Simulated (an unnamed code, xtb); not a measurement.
## Relative energy of two isomers of C5H7N

We compare a, `Cc1ccc[nH]1`, a singlet, with b, `Cn1cccc1`, a singlet. Both are isolated molecules in the gas phase, relaxed with PBE0-D3(BJ)/def2-SVP.

Question: Estimate which is lower in electronic energy at CCSD(T)/def2-SVP + ΔMP2/def2-TZVPP, and by roughly how much.

Answer: The CCSD(T)/def2-SVP + ΔMP2/def2-TZVPP calculation puts structure a lower, by 27.2 kJ/mol.

How the difference moves with the method:

```
                             level              geometry  E(b) − E(a) (kJ/mol)  departure from the last row (kJ/mol)  job, with rough time for the two
                          GFN2-xTB              GFN2-xTB                    −0.7                                 −27.9                      optimisation
                         HF/STO-3G              GFN2-xTB                   +18.9                                  −8.3              single point, 0.24 s
                r2SCAN-D4/def2-SVP              GFN2-xTB                   +29.9                                  +2.7               single point, 2.9 s
              PBE0-D3(BJ)/def2-SVP  PBE0-D3(BJ)/def2-SVP                   +30.3                                  +3.1                optimisation, 13 s
                       HF/def2-SVP  PBE0-D3(BJ)/def2-SVP                   +27.1                                  −0.1           part of the CCSD(T) run
                      MP2/def2-SVP  PBE0-D3(BJ)/def2-SVP                   +27.6                                  +0.4           part of the CCSD(T) run
                  CCSD(T)/def2-SVP  PBE0-D3(BJ)/def2-SVP                   +26.3                                  −0.9                      single point
CCSD(T)/def2-SVP + ΔMP2/def2-TZVPP  PBE0-D3(BJ)/def2-SVP                   +27.2                                                      single point, 24 s
```

As drawn, b has 1 C–N, 1 C–H in place of 1 C–C, 1 N–H.

GFN2-xTB finds them nearly level. The largest departure from CCSD(T)/def2-SVP + ΔMP2/def2-TZVPP is that of GFN2-xTB, 27.9 kJ/mol. The last row adds to CCSD(T) the change of the MP2 difference between the two basis sets, here +0.9 kJ/mol.

With thermal terms from frequencies at re-optimised GFN2-xTB minima (ideal gas, soft modes damped towards free rotors, one conformer each, 298.15 K, 1 atm): on the last row, ΔE + ΔZPE = +26.6, ΔH = +26.6, ΔG = +26.4 kJ/mol.

Tabulated enthalpies of formation at 298 K are 74.0 kJ/mol for a (CRC Handbook of Chemistry and Physics) and 103.1 kJ/mol for b (CRC Handbook of Chemistry and Physics), a difference of +29.1 kJ/mol. Calculated less tabulated ΔH, with the same thermal term: GFN2-xTB −30.4, HF/STO-3G −10.9, r2SCAN-D4/def2-SVP +0.2, PBE0-D3(BJ)/def2-SVP +0.6, HF/def2-SVP −2.6, MP2/def2-SVP −2.1, CCSD(T)/def2-SVP −3.4, CCSD(T)/def2-SVP + ΔMP2/def2-TZVPP −2.5 kJ/mol. Handbook values carry no stated uncertainty.

The correlated steps freeze 6 core orbitals. Codes used: unnamed code, xtb 6.7.1; the last row on 4 threads of Arm Neoverse V2 on a shared host.
